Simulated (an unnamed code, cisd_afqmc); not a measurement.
System: CH2Cl, charge 0, doublet. CH2Cl (SMILES [CH2]Cl, doublet).
B3LYP-D3(BJ)/def2-TZVP minimum from the unnamed code:
```xyz
4

C      0.0123    -0.2448    -1.0869
Cl    -0.0064     0.1282     0.5693
H      0.9694    -0.3350    -1.5718
H     -0.9338    -0.3757    -1.5841
```
Charge 0, spin multiplicity 2.

Atomisation energy term by term, kcal/mol (programs: unnamed code, cisd_afqmc). Radicals and triplets start from unrestricted determinants; spin-orbit coupling is neglected. Cores are frozen in correlated methods. Rows without X2C or -DK are non-relativistic. The Monte Carlo rows (phaseless AFQMC, CISD trial, step 0.005/hartree) carry one-sigma bars that omit the constraint's bias. Outlying blocks are dropped, and bars are widened where a walk drifts. Over all cases where full CI ran beside it in this data, AFQMC minus full CI had a median of +0.1 mEh and passed +0.4 mEh in a tenth of the cases. CBS(X,Y): correlation extrapolated as X^-3, Hartree-Fock from the larger set (Q,5: extrapolated as (X+1)exp(-9√X)). A bracket is a step between two methods taken in the basis named. '+ core + X2C': CCSD(T) terms for core correlation (cc-pwCVTZ, 1s frozen past Ne) and scalar relativity (cc-pVTZ-DK). Where a partner has so few electrons that a lower coupled-cluster level is exact, that level stands in.

| term | basis | kcal/mol |
|---|---|---|
| Hartree-Fock | CBS(cc-pV(Q+d)Z,cc-pV(5+d)Z) | 213.99 |
| CCSD correlation | CBS(cc-pV(Q+d)Z,cc-pV(5+d)Z) | 69.30 |
| (T) | CBS(cc-pV(Q+d)Z,cc-pV(5+d)Z) | 4.88 |
| CCSDT(Q) - CCSD(T) | cc-pV(T+d)Z | 0.15 |
| core correlation | cc-pwCVTZ | 1.21 |
| scalar relativity | X2C, cc-pVTZ-DK | -0.41 |
| minus zero-point energy | B3LYP-D3(BJ)/def2-TZVP, harmonic | -14.22 |
| sum: D0 |  | 274.9 |

The step beyond CCSD(T) by other levels: AFQMC/CISD in cc-pV(D+d)Z 0.55 ± 0.20; CCSDT(Q) in cc-pV(D+d)Z 0.31 kcal/mol.
